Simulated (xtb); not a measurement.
C$_{2}$H$_{7}$N, charge -1, doublet, at the geometry of the source list (a state made from the parent by changing its charge; the spin is typed, not shown lowest); xtb with GFN2-xTB.

xtb was given this input:
```
$ xtb mol.xyz --gfn 2 --chrg -1 --uhf 1 --acc 30 --json

# file mol.xyz
10

C      1.04930000     0.47290000    -0.01710000
C     -0.08340000    -0.53590000    -0.15270000
N     -1.36590000     0.14560000    -0.05470000
H      2.01030000    -0.01720000    -0.14770000
H      0.93970000     1.24960000    -0.76830000
H      1.02580000     0.93820000     0.96610000
H      0.04450000    -1.33070000     0.60370000
H     -0.04180000    -1.00560000    -1.13970000
H     -2.12890000    -0.51750000    -0.13890000
H     -1.44980000     0.60060000     0.84920000
```

Q: Predict the main parts of the log of this xtb run.

A: 
```
   ID    Z sym.   atoms
    1    6 C      1, 2
    2    7 N      3
    3    1 H      4-10

           -------------------------------------------------
          |                Calculation Setup                |
           -------------------------------------------------

           -------------------------------------------------
          |                 G F N 2 - x T B                 |
           -------------------------------------------------

          ...................................................
          :                      SETUP                      :
          :.................................................:
          :  # basis functions                  19          :
          :  # atomic orbitals                  19          :
          :  # shells                           13          :
          :  # electrons                        21          :
          :  max. iterations                   250          :
          :  Hamiltonian                  GFN2-xTB          :
          :  restarted?                      false          :
          :  GBSA solvation                  false          :
          :  PC potential                    false          :
          :  electronic temp.          300.0000000     K    :
          :  accuracy                   30.0000000          :
          :  -> integral cutoff          0.2000000E+02      :
          :  -> integral neglect         0.3000000E-06      :
          :  -> SCF convergence          0.3000000E-04 Eh   :
          :  -> wf. convergence          0.3000000E-02 e    :
          :  Broyden damping             0.4000000          :
          :  net charge                         -1          :
          :  unpaired electrons                  1          :
          ...................................................

 iter      E             dE          RMSdq      gap      omega  full diag
   1    -10.6424549 -0.106425E+02  0.405E+00    1.97       0.0  T
   2    -10.7150395 -0.725846E-01  0.201E+00    1.32       1.0  T
   3    -10.7174265 -0.238697E-02  0.100E+00    1.42       1.0  T
   4    -10.7176151 -0.188657E-03  0.251E-01    1.29       1.0  T
   5    -10.7177317 -0.116539E-03  0.632E-02    1.29       1.0  T
   6    -10.7177414 -0.976321E-05  0.316E-02    1.29       1.0  T
   7    -10.7177419 -0.506920E-06  0.350E-03    1.29       9.0  T
   8    -10.7177420 -0.177870E-07  0.159E-03    1.29      19.9  T

   *** convergence criteria satisfied after 8 iterations ***

[...]
         :: total energy             -10.573123494205 Eh    ::
[...]
     4   1 H        0.925    -0.112     6.010     3.834
     5   1 H        0.925    -0.021     3.458     2.908
     6   1 H        0.925    -0.025     3.534     2.940
     7   1 H        0.923    -0.103     5.687     3.729
     8   1 H        0.924    -0.069     4.582     3.347
     9   1 H        0.860    -0.068     4.605     3.362
    10   1 H        0.860    -0.026     3.576     2.962

 Mol. C6AA /au·bohr⁶  :        884.251849
 Mol. C8AA /au·bohr⁸  :      16370.049801
 Mol. α(0) /au        :         44.872221

Wiberg/Mayer (AO) data.
largest (>0.10) Wiberg bond orders for each atom

 ---------------------------------------------------------------------------
     #   Z sym  total        # sym  WBO       # sym  WBO       # sym  WBO
 ---------------------------------------------------------------------------
     1   6 C    3.982 --     2 C    1.038     5 H    0.989     6 H    0.988
                             4 H    0.858
     2   6 C    3.926 --     1 C    1.038     8 H    0.971     7 H    0.932
                             3 N    0.853
     3   7 N    2.724 --    10 H    0.871     2 C    0.853     9 H    0.841
     4   1 H    0.980 --     1 C    0.858
     5   1 H    1.000 --     1 C    0.989
     6   1 H    0.999 --     1 C    0.988
     7   1 H    0.989 --     2 C    0.932
     8   1 H    0.995 --     2 C    0.971
     9   1 H    0.974 --     3 N    0.841
    10   1 H    0.990 --     3 N    0.871
 ---------------------------------------------------------------------------

Topologies differ in total number of bonds
Writing topology from bond orders to xtbtopo.mol

molecular dipole:
                 x           y           z       tot (Debye)
 q only:        1.051       0.095       0.071
   full:        1.133      -0.070       0.253       2.957
molecular quadrupole (traceless):
                xx          xy          yy          xz          yz          zz
 q only:       -5.944      -0.131       2.520      -0.045      -0.049       3.424
  q+dip:       -7.583       0.616       3.259      -0.603      -0.023       4.324
   full:       -6.724       0.708       2.851      -0.741       0.384       3.873

           -------------------------------------------------
          | TOTAL ENERGY              -10.573123494205 Eh   |
          | GRADIENT NORM               0.381526684054 Eh/α |
          | HOMO-LUMO GAP               1.292920062505 eV   |
           -------------------------------------------------

normal termination of xtb
```
